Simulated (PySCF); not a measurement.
Isomers of C4H9NO, mass 87.068 u with the commonest isotopes. Level of theory: PBE0-D3(BJ)/def2-SVP geometry optimisation, gas phase (PySCF). One conformer each, none proved a minimum here; rigid rotors.

**Question.** Order these by rotational constant B, smallest first.
A. `[CH3:1][CH2:2][NH:3][C:4]([CH3:5])=[O:6]` with C1–C2–N3–C4 99°, C2–N3–C4–C5 -175° (N-ethylacetamide)
B. `[CH3:1][CH:2]([CH3:3])[C:4]([NH2:5])=[O:6]` with C1–C2–C4–N5 80°, C2–C4–N5–H -177° and 3°
C. `[CH3:1][C:2](=[O:3])[N:4]([CH3:5])[CH3:6]` with C1–C2–N4–C5 1° (N,N-dimethylacetamide)

**Answer.** A (2100 MHz), B (2998 MHz), C (3431 MHz).

**Question.** Order these by rotational constant C, largest first.
A. `[CH3:1][CH:2]([CH3:3])[C:4]([NH2:5])=[O:6]` with C1–C2–C4–N5 80°, C2–C4–N5–H -177° and 3°
B. `[CH3:1][CH2:2][NH:3][C:4]([CH3:5])=[O:6]` with C1–C2–N3–C4 99°, C2–N3–C4–C5 -175°
C. `[CH3:1][C:2](=[O:3])[N:4]([CH3:5])[CH3:6]` with C1–C2–N4–C5 1° (N,N-dimethylacetamide)

**Answer.** A (2280 MHz), C (2107 MHz), B (1873 MHz).

**Question.** Order these by out-of-plane moment Σ m c² = (Ia + Ib − Ic)/2, largest first.
A. `[CH3:1][C:2](=[O:3])[N:4]([CH3:5])[CH3:6]` with C1–C2–N4–C5 1° (N,N-dimethylacetamide)
B. `[CH3:1][CH2:2][NH:3][C:4]([CH3:5])=[O:6]` with C1–C2–N3–C4 99°, C2–N3–C4–C5 -175° (N-ethylacetamide)
C. `[CH3:1][CH:2]([CH3:3])[C:4]([NH2:5])=[O:6]` with C1–C2–C4–N5 80°, C2–C4–N5–H -177° and 3°

**Answer.** C (25.21 u·Å²), B (19.54 u·Å²), A (4.81 u·Å²).

```csv
SMILES,point group,Ia (u·Å²),Ib (u·Å²),Ic (u·Å²),κ,μa (D),μb (D),μc (D)
CC(C)C(N)=O,C1,103.46,168.59,221.63,-0.45,0.07,3.18,1.77
CC(=O)N(C)C,near Cs,102.23,147.30,239.91,-0.07,2.14,2.98,0.00
CCNC(C)=O,C1,68.33,240.62,269.86,-0.92,0.91,3.49,0.10
```

Timing: 3 timed runs behind this (PBE0-D3(BJ)/def2-SVP geometry optimisation; inputs of 15 atoms) took 33 to 56 s of wall time each, on one thread of Intel Xeon at 2.3 GHz (where recorded). Some hosts were shared with other jobs.
